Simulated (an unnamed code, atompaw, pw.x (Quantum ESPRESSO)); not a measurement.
**What a changed setting does to a pw.x run (bcc Al)**

Potential: PAW, atompaw 4.2.0.5, PBEsol; core [Ne], reference 3s2 3p1; waves: 3s (bound): rc 2.40 bohr; 3s channel at 3.2 Ry: rc 1.70 bohr; 3p (bound): rc 2.40 bohr; 3p channel at 3.65 Ry: rc 2.40 bohr; 3d channel at 0.05 Ry: rc 2.32 bohr; 3d channel at 2.1 Ry: rc 2.20 bohr; local part: vpsmatchnc scheme with l = 3 at 0 Ry, radius 1.65 bohr; core correction: smooth core density matched at 2.30 bohr; augmentation: sinc compensation charge, radius 2.35 bohr; PAW radius 2.40 bohr; waves and projectors: custom polynom2 7 10 vanderbiltortho.

The reference run (k-mesh 14³, cutoffs 40/400 Ry, Fermi–Dirac 0.01 Ry, mixing_beta 0.4, conv_thr 1e-9, no spin) gives 0.12 GPa at 16.575 Å³/atom, where all-electron LAPW gives 0.16 GPa. This run, with its own iteration cap, changes tot_charge to 3, a wrong or extreme entry chosen on purpose.

```
&control
  calculation='scf', prefix='x', pseudo_dir='./', outdir='./tmp', tstress=.true., disk_io='none'
/
&system
  ibrav=0, nat=1, ntyp=1, ecutwfc=40, ecutrho=400, nbnd=8,
  occupations='smearing', smearing='fd', degauss=0.01, tot_charge=3
/
&electrons
  conv_thr=1e-09, mixing_beta=0.4, electron_maxstep=70
/
ATOMIC_SPECIES
Al 1.0 Al.UPF
CELL_PARAMETERS angstrom
  -1.60619344 1.60619344 1.60619344
  1.60619344 -1.60619344 1.60619344
  1.60619344 1.60619344 -1.60619344
ATOMIC_POSITIONS crystal
Al 0.0000 0.0000 0.0000
K_POINTS automatic
14 14 14 0 0 0
```

```bash
pw.x < Al.scf.in > Al.scf.out
```

Question: How does the run end?

Answer: It stops with "efermig: internal error, cannot bracket Ef".

```
Message from routine setup:
     using ibrav=0 with symmetry is DISCOURAGED, use correct ibrav instead
     lattice parameter (alat)  =       5.2572  a.u.
     unit-cell volume          =     111.8536 (a.u.)^3
     number of electrons       =         0.00
     number of Kohn-Sham states=            8
     kinetic-energy cutoff     =      40.0000  Ry
     charge density cutoff     =     400.0000  Ry
     scf convergence threshold =      1.0E-09
     Exchange-correlation= SLA PW PSX PSC
     number of k points=   104  Fermi-Dirac smearing, width (Ry)=  0.0100
     iteration #  1     ecut=    40.00 Ry     beta= 0.40
     Error in routine efermig (1):
     internal error, cannot bracket Ef
```

The run took about 3.3 s on one core of a shared host (Intel(R) Xeon(R) Platinum 8559C, 192 threads, 1488 GiB, load 90).

Quantum ESPRESSO was version 7.5.
